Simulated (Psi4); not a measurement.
# C2F3 (trifluorovinyl radical) at UCAM-B3LYP/aug-cc-pVDZ

What is the vertical ionisation energy of C2F3 (trifluorovinyl radical) at UCAM-B3LYP/aug-cc-pVDZ? 

The results are computed with Psi4 1.11.

7 further runs of the same task are left out: 7 that didn't finish.

**1. The system as given**

C2F3: 5 atoms, total charge 0, spin state doublet. SMILES: `F[C]=C(F)F`. The shape is that of a PBE0-D4/def2-TZVP optimisation.

Bond lengths: F1–C2 1.297 Å, C2–C3 1.311 Å, C3–F4 1.317 Å, C3–F5 1.311 Å. Angles: F1–C2–C3 129.8°, C2–C3–F4 124.9°, C2–C3–F5 123.2°, F4–C3–F5 111.9°.

**2. Energy and forces at UCAM-B3LYP/aug-cc-pVDZ**

calc.in

```
memory 2200 MB

molecule system {
  0 2
  F      1.09173258    -1.95297526     2.85552735
  C      0.95797776     0.07339696     1.48479561
  C     -0.23905035     0.46838752    -0.64855401
  F     -1.60365938    -1.22921015    -1.85319772
  F     -0.20700060     2.64040093    -1.83855234
  units bohr
  symmetry c1
}

set {
  reference            uks
  puream               true
  e_convergence        1e-09
  d_convergence        1e-08
  scf_type             pk
  dft_radial_points    99
  dft_spherical_points 590
  maxiter              100
}

E, wfn = gradient("cam-b3lyp/aug-cc-pVDZ", return_wfn=True)
oeprop(wfn, "QUADRUPOLE", "MAYER_INDICES", "DIPOLE")
```

Launch:

```bash
$ psi4 calc.in calc.out -n 1
```

calc.out:

```text
[...]
  Running in c1 symmetry.
[...]
  Nuclear repulsion =  163.403943947903571
[...]
  Multiplicity = 2
[...]
  Nalpha       = 20
  Nbeta        = 19
[...]
    Number of basis functions: 115
[...]
   @UKS iter   1:  -375.47652668954657   -3.16409e-01   3.18803e-03 DIIS/ADIIS
[...]
   @UKS iter  15:  -375.53700305243342   -4.14957e-12   7.11769e-09 DIIS
[...]
   @S^2 Observed:                7.628791247E-01
[...]
    Orbital Energies [Eh]
    ---------------------
    Alpha Occupied:
       1A    -24.868328     2A    -24.848807     3A    -24.846553
       4A    -10.458639     5A    -10.400325     6A     -1.406608
       7A     -1.391845     8A     -1.345265     9A     -0.902032
      10A     -0.749558    11A     -0.699743    12A     -0.685422
      13A     -0.635074    14A     -0.605804    15A     -0.595088
      16A     -0.557982    17A     -0.546103    18A     -0.527973
      19A     -0.385715    20A     -0.346982
    Alpha Virtual:
      21A      0.027442    22A      0.043693    23A      0.055308
      24A      0.060220    25A      0.073390    26A      0.098102
[...]
  @UKS Final Energy:  -375.53700305243342
   => Energetics <=
    Nuclear Repulsion Energy =            163.4039439479035707
    One-Electron Energy =                -843.3276214396822752
    Two-Electron Energy =                 335.6111743249571191
    DFT Exchange-Correlation Energy =     -31.2244998856118805
    Empirical Dispersion Energy =           0.0000000000000000
    VV10 Nonlocal Energy =                  0.0000000000000000
    Total Energy =                       -375.5370030524334197
[...]
  -Total Gradient:
     Atom            X                  Y                   Z
    ------   -----------------  -----------------  -----------------
       1       -0.000519466294     0.009196435721    -0.006085072280
       2       -0.001851107057    -0.008018648245     0.001635831511
       3       -0.003408114624     0.001548781506    -0.006316286903
       4        0.005579601193     0.006907481342     0.004945754376
       5        0.000187989868    -0.009652381025     0.005812556997
[...]
 Multipole Moments:
 ------------------------------------------------------------------------------------
     Multipole            Electronic (a.u.)      Nuclear  (a.u.)        Total (a.u.)
 ------------------------------------------------------------------------------------
 L = 1.  Multiply by 2.5417464519 to convert [e a0] to [Debye]
 Dipole X            :         -0.1784733            0.2658599            0.0873866
 Dipole Y            :         -0.1989033            0.2003523            0.0014491
 Dipole Z            :         -0.1708268            0.3092400            0.1384132
 Magnitude           :                                                    0.1636971
 L = 2.  Multiply by 1.3450342976 to convert [e a0^2] to [Debye ang]
 Quadrupole XX       :        -59.1428797           39.9898106          -19.1530691
 Quadrupole XY       :          6.5493998           -6.7055651           -0.1561654
[...]
```

It took 47 s on 1 thread of Intel Xeon 6975P-C (Granite Rapids), shared host; peak memory 0.94 GiB.

**3. The singlet cation**

run.py

```python
import psi4

psi4.set_memory('2200 MB')
psi4.set_num_threads(1)
psi4.set_output_file('run.log', False)

molecule = psi4.geometry("""
1 1
F      0.577720    -1.033470     1.511080
C      0.506940     0.038840     0.785720
C     -0.126500     0.247860    -0.343200
F     -0.848620    -0.650470    -0.980670
F     -0.109540     1.397240    -0.972920
symmetry c1
""")

psi4.set_options(dict(puream=True, e_convergence=1e-09, d_convergence=1e-08, scf_type='pk', dft_radial_points=99, dft_spherical_points=590))

energy_value, wavefunction = psi4.gradient("cam-b3lyp/aug-cc-pVDZ", return_wfn=True)
print('gradient / Eh bohr^-1')
print(energy_value.np.round(6))
print(f'energy = {wavefunction.energy():.10f} Eh')
```

Launch:

```bash
$ python run.py
```

run.log:

```text
[...]
  Running in c1 symmetry.
[...]
  Nuclear repulsion =  163.403943792540275
[...]
  Multiplicity = 1
[...]
  Nalpha       = 19
  Nbeta        = 19
[...]
    Number of basis functions: 115
[...]
   @RKS iter   1:  -375.04285404802573    1.17264e-01   3.04253e-03 DIIS/ADIIS
[...]
   @RKS iter  20:  -375.09863117190235    4.22915e-11   9.04004e-09 DIIS
[...]
    Orbital Energies [Eh]
    ---------------------
    Doubly Occupied:
       1A    -25.216387     2A    -25.127212     3A    -25.104437
       4A    -10.789918     5A    -10.787835     6A     -1.715826
       7A     -1.667954     8A     -1.604992     9A     -1.215228
      10A     -1.037689    11A     -0.985256    12A     -0.949408
      13A     -0.927271    14A     -0.899271    15A     -0.879099
      16A     -0.814579    17A     -0.797287    18A     -0.778890
      19A     -0.651528
[...]
  @RKS Final Energy:  -375.09863117190235
   => Energetics <=
    Nuclear Repulsion Energy =            163.4039437925402751
    One-Electron Energy =                -831.8280928397210801
    Two-Electron Energy =                 324.2498958742928608
    DFT Exchange-Correlation Energy =     -30.9243779990144461
    Empirical Dispersion Energy =           0.0000000000000000
    VV10 Nonlocal Energy =                  0.0000000000000000
    Total Energy =                       -375.0986311719023547
[...]
 Multipole Moments:
 ------------------------------------------------------------------------------------
     Multipole            Electronic (a.u.)      Nuclear  (a.u.)        Total (a.u.)
 ------------------------------------------------------------------------------------
 L = 1.  Multiply by 2.5417464519 to convert [e a0] to [Debye]
 Dipole X            :          0.4276749            0.2658599            0.6935349
 Dipole Y            :         -0.1036842            0.2003523            0.0966681
 Dipole Z            :          0.7442541            0.3092400            1.0534942
 Magnitude           :                                                    1.2649843
[...]
  -Total Gradient:
     Atom            X                  Y                   Z
    ------   -----------------  -----------------  -----------------
       1       -0.019581087346    -0.072814298701     0.010022112363
       2        0.027604881289     0.127458412625    -0.028105180290
       3        0.020573962974    -0.063789442536     0.068684654130
       4       -0.024797907724    -0.010271561844    -0.033381808096
       5       -0.003810563826     0.019398726182    -0.017226497123
[...]
```

The script printed:

```text
gradient / Eh bohr^-1
[[-0.019581 -0.072814  0.010022]
 [ 0.027605  0.127458 -0.028105]
 [ 0.020574 -0.063789  0.068685]
 [-0.024798 -0.010272 -0.033382]
 [-0.003811  0.019399 -0.017226]]
energy = -375.0986311719 Eh
```

Run time: 41 s. Hardware: 1 thread of Intel Xeon 6975P-C (Granite Rapids), shared host; peak memory 0.94 GiB.

**4. Summary of results**

At UCAM-B3LYP/aug-cc-pVDZ:

| quantity | value |
| --- | --- |
| doublet C2F3: total energy | -375.53700 Eh |
| doublet C2F3: dipole moment | 0.42 D |
| doublet C2F3: HOMO energy (highest over α and β) | -9.13 eV |
| doublet C2F3: LUMO energy (lowest over α and β) | -2.56 eV |
| doublet C2F3: ⟨S²⟩ | 0.763 |
| doublet C2F3: largest force on an atom | 0.579 eV/Å |
| singlet cation: total energy | -375.09863 Eh |
| singlet cation: HOMO energy | -17.73 eV |
| singlet cation: LUMO energy | -13.18 eV |
| singlet cation: HOMO–LUMO gap | 4.55 eV |
| singlet cation: largest force on an atom | 6.860 eV/Å |
| vertical ionisation energy (to the singlet cation) | 11.929 eV |

**Reading.** The vertical ionisation energy comes to 11.93 eV (275 kcal/mol). The largest force (doublet C2F3) is 0.58 eV/Å: the shape isn't a stationary point for this species at this level. Only the singlet of the ionised species was computed; a triplet could lie lower.
